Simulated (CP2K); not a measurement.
# CH6PSi− (SMILES [SiH3]C[PH-]): PM3

What is the energy change on altering one bond length of CH6PSi− at PM3? 

Program for the calculation: CP2K 2026.2.

2 further runs of the same task are left out: 2 set aside as unsound or not needed.

### Step 1. The molecule

CH6PSi− has 9 atoms, charge -1, and is taken as a singlet. As SMILES, `[SiH3]C[PH-]`. The coordinates come from a GFN2-xTB relaxation. This is one conformer, not always the lowest.

Bond lengths: Si1–C2 1.880 Å, C2–P3 1.870 Å, Si1–H4 1.465 Å, Si1–H5 1.491 Å, Si1–H6 1.470 Å, C2–H7 1.093 Å, C2–H8 1.093 Å, P3–H9 1.367 Å. Some angles: Si1–C2–P3 109.2°, Si1–C2–H7 111.0°, Si1–C2–H8 112.9°, P3–C2–H7 106.0°, P3–C2–H8 110.1°, C2–Si1–H4 112.8°, C2–Si1–H5 111.1°, C2–Si1–H6 112.8°, C2–P3–H9 93.7°, H7–C2–H8 107.5°.

### Step 2. Energy and gradient at PM3

mol.inp reads:

```
&GLOBAL
  PROJECT mol
  RUN_TYPE ENERGY_FORCE
  PRINT_LEVEL MEDIUM
&END

&FORCE_EVAL
  METHOD QS
  &DFT
    CHARGE -1
    MULTIPLICITY 1
    &QS
      METHOD PM3
      EPS_DEFAULT 1.0E-10
      &SE
        &COULOMB
          CUTOFF [angstrom] 50
          RC_RANGE [angstrom] 0
        &END
        &EXCHANGE
          CUTOFF [angstrom] 50
          RC_RANGE [angstrom] 0
        &END
      &END
    &END
    &POISSON
      PERIODIC NONE
      POISSON_SOLVER ANALYTIC
    &END
    &SCF
      SCF_GUESS ATOMIC
      EPS_SCF 1.0E-06
      MAX_SCF 80
      &DIAGONALIZATION
        ALGORITHM STANDARD
      &END
      &MIXING
        METHOD DIRECT_P_MIXING
        ALPHA 0.4
      &END
    &END
    &PRINT
      &MOMENTS
        PERIODIC F
        REFERENCE COM
        MAX_MOMENT 1
      &END
      &MO ON
        ENERGIES T
        OCCUPATION_NUMBERS T
        NDIGITS 6
        &EACH
          QS_SCF 0
        &END
        ADD_LAST NUMERIC
      &END
      &HIRSHFELD OFF
      &END
    &END
  &END
  &SUBSYS
    &CELL
      ABC [angstrom] 15.1 14.2 16.1
      PERIODIC NONE
    &END
    &COORD
      Si    -0.853540     0.242740    -0.615860
      C      0.898270    -0.137970    -0.049350
      P      0.828870    -1.136870     1.529700
      H     -1.624840    -0.963790    -0.923120
      H     -0.849130     1.052440    -1.867700
      H     -1.597930     1.064120     0.349380
      H      1.417680    -0.764720    -0.778630
      H      1.502470     0.760760     0.100680
      H      0.278150    -0.116710     2.254910
    &END
    &TOPOLOGY
      &CENTER_COORDINATES
      &END
    &END
  &END
  &PRINT
    &FORCES ON
    &END
  &END
&END
```

Command:

```
OMP_NUM_THREADS=1 cp2k.psmp -i mol.inp > mol.out 2>&1
```

Log:

```text
CP2K| version string:                                       CP2K version 2026.2
[...]
 GLOBAL| Method name                                                        CP2K
[...]
 GLOBAL| Run type                                                   ENERGY_FORCE
[...]
                             - Atoms:                                          9
[...]
                             - Spherical basis functions:                     18
[...]
 Number of electrons:                                                         20
[...]
     1 P_Mix/Diag. 0.40E+00    0.0     0.72715816       -10.8216108087 -1.08E+01
[...]
    16 DIIS/Diag.  0.25E-06    0.0     0.00000071       -14.8919998210 -9.89E-12
  *** SCF run converged in    16 steps ***
  Core-core repulsion energy [eV]:                            783.52621930701241
  Core Hamiltonian energy [eV]:                              -593.37365543867941
  Two-electron integral energy [eV]:                        -1190.76897477778766
  Electronic energy [eV]:                                   -1188.75814282757347
  Total energy [eV]:                                         -405.23192352056088
  Atomic reference energy [eV]:                               404.36112045061526
  Heat of formation [kcal/mol]:                               -20.08119743767466
[...]
 SE_DIPOLE| Moment [Debye]          2.55994459      -4.06463234       4.21901199
 SE_DIPOLE| Derivative [a.u.]       0.00000000       0.00000000       0.00000000
 ENERGY| Total FORCE_EVAL ( QS ) energy [hartree]            -14.891999820984477
 FORCES| Atomic forces [hartree/bohr]
 FORCES|   Atom     x               y               z               |f|
 FORCES|      1  1.62264362E-02  1.67165484E-03  1.00771632E-03   1.63434132E-02
 FORCES|      2  1.39436653E-03 -3.72441206E-03 -4.44527096E-03   5.96455674E-03
 FORCES|      3 -2.09285705E-03  3.69559469E-03 -3.90747557E-03   5.77112086E-03
 FORCES|      4 -5.33825524E-03 -7.38791456E-03 -1.14294867E-03   9.18610811E-03
 FORCES|      5 -7.95422206E-04  2.14716574E-03 -4.18408868E-03   4.76965568E-03
 FORCES|      6 -4.46887298E-03  3.30510938E-03  6.02135174E-03   8.19458666E-03
 FORCES|      7 -4.04452577E-04 -8.37419849E-04 -1.75742882E-03   1.98831837E-03
 FORCES|      8 -2.68533047E-03  1.50382544E-03 -4.04878753E-05   3.07800746E-03
 FORCES|      9 -1.83561224E-03 -3.73603621E-04  8.44863252E-03   8.65381092E-03
 FORCES| Sum     6.93889390E-17 -1.11022302E-16  1.45716772E-16
 FORCES| Total atomic force                                       1.95893221E-16
[...]
```

Wall time 0.4 s (1 thread of Arm Neoverse N1, shared host); peak memory 0.14 GiB.

### Step 3. The distorted shape

mol.inp reads:

```
&force_eval
    method Quickstep
    &dft
        charge -1
        ! Quickstep
        &qs
            method PM3
            eps_default 1.0E-10
            &se
                &coulomb
                    cutoff [angstrom] 50
                    rc_range [angstrom] 0
                &end
                &exchange
                    cutoff [angstrom] 50
                    rc_range [angstrom] 0
                &end
            &end
        &end
        ! cluster boundary conditions
        &poisson
            periodic NONE
            poisson_solver ANALYTIC
        &end
        &scf
            scf_guess ATOMIC
            eps_scf 1.0E-06
            max_scf 80
            &diagonalization
                algorithm STANDARD
            &end
            &mixing
                method DIRECT_P_MIXING
                alpha 0.4
            &end
        &end
        ! extra output
        &print
            &moments
                periodic F
                reference COM
                max_moment 1
            &end
            &mo ON
                energies T
                occupation_numbers T
                ndigits 6
                &each
                    qs_scf 0
                &end
                add_last NUMERIC
            &end
            &hirshfeld OFF
            &end
        &end
    &end
    ! structure
    &subsys
        &cell
            abc 15.3 14.2 16.1
            periodic NONE
        &end
        &coord
            Si    -1.064987    -0.071782    -0.668365
            C      0.686823    -0.452492    -0.101855
            P      0.617423    -1.451392     1.477195
            H     -1.836287    -1.278312    -0.975625
            H     -1.060577     0.737918    -1.920205
            H     -1.809377     0.749598     0.296875
            H      1.206233    -1.079242    -0.831135
            H      1.502470     0.760760     0.100680
            H      0.066703    -0.431232     2.202405
        &end
        &topology
            &center_coordinates
            &end
        &end
    &end
    &print
        &forces ON
        &end
    &end
&end

&global
    project mol
    run_type ENERGY_FORCE
    print_level MEDIUM
&end
```

Command:

```
OMP_NUM_THREADS=1 cp2k.psmp mol.inp > mol.out
```

Log:

```text
CP2K| version string:                                       CP2K version 2026.2
[...]
 GLOBAL| Method name                                                        CP2K
[...]
 GLOBAL| Run type                                                   ENERGY_FORCE
[...]
                             - Atoms:                                          9
[...]
                             - Spherical basis functions:                     18
[...]
 Number of electrons:                                                         20
[...]
     1 P_Mix/Diag. 0.40E+00    0.0     0.72709637       -10.9126192414 -1.09E+01
[...]
    16 DIIS/Diag.  0.29E-06    0.0     0.00000080       -14.8448243936 -1.21E-11
  *** SCF run converged in    16 steps ***
  Core-core repulsion energy [eV]:                            770.15529935956715
  Core Hamiltonian energy [eV]:                              -589.50845551661223
  Two-electron integral energy [eV]:                        -1169.19011740188716
  Electronic energy [eV]:                                   -1174.10351421755581
  Total energy [eV]:                                         -403.94821485798866
  Atomic reference energy [eV]:                               404.36112045061526
  Heat of formation [kcal/mol]:                                 9.52182992323694
[...]
 SE_DIPOLE| Moment [Debye]          2.76453864      -3.81427164       4.20479836
 SE_DIPOLE| Derivative [a.u.]       0.00000000       0.00000000       0.00000000
 ENERGY| Total FORCE_EVAL ( QS ) energy [hartree]            -14.844824393621536
 FORCES| Atomic forces [hartree/bohr]
 FORCES|   Atom     x               y               z               |f|
 FORCES|      1  2.15158873E-02  4.96210884E-03  2.70952722E-03   2.22462911E-02
 FORCES|      2  4.53025359E-02  6.20160136E-02  1.11872155E-02   7.76109496E-02
 FORCES|      3 -1.09657496E-03  8.32356553E-03 -7.46162622E-03   1.12321007E-02
 FORCES|      4 -5.04677884E-03 -7.51175306E-03 -1.08363199E-03   9.11431122E-03
 FORCES|      5 -8.74123581E-04  2.04748783E-03 -4.16741680E-03   4.72479218E-03
 FORCES|      6 -4.57439786E-03  3.23764966E-03  5.96284103E-03   8.18309014E-03
 FORCES|      7  2.14367888E-03  4.50365052E-03 -5.21749669E-04   5.01502241E-03
 FORCES|      8 -5.55515726E-02 -7.68479043E-02 -1.49683115E-02   9.59980623E-02
 FORCES|      9 -1.81865423E-03 -7.30818559E-04  8.34315242E-03   8.57028537E-03
 FORCES| Sum     1.80411242E-16  5.55111512E-17 -2.42861287E-16
 FORCES| Total atomic force                                       3.07589513E-16
[...]
```

Wall time 0.4 s (1 thread of Arm Neoverse N1, shared host); peak memory 0.14 GiB.

### Step 4. Outcome

At PM3:

| quantity | value |
| --- | --- |
| first shape: total energy | -14.89200 Eh |
| first shape: HOMO energy | -2.12 eV |
| first shape: heat of formation at this unrelaxed shape | -20.1 kcal/mol |
| first shape: largest force on an atom | 0.840 eV/Å |
| distorted shape: total energy | -14.84482 Eh |
| distorted shape: HOMO energy | -2.14 eV |
| distorted shape: heat of formation at this unrelaxed shape | 9.5 kcal/mol |
| distorted shape: largest force on an atom | 4.936 eV/Å |
| energy change with the C2–H8 bond stretched from 1.093 to 1.476 Å | 1.284 eV |

With the C2–H8 bond stretched from 1.093 to 1.476 Å the energy rises by 1.28 eV (30 kcal/mol). The first shape isn't relaxed at this level, so the change isn't measured from a minimum. The largest force (first shape) is 0.84 eV/Å: the shape isn't a stationary point for this species at this level.
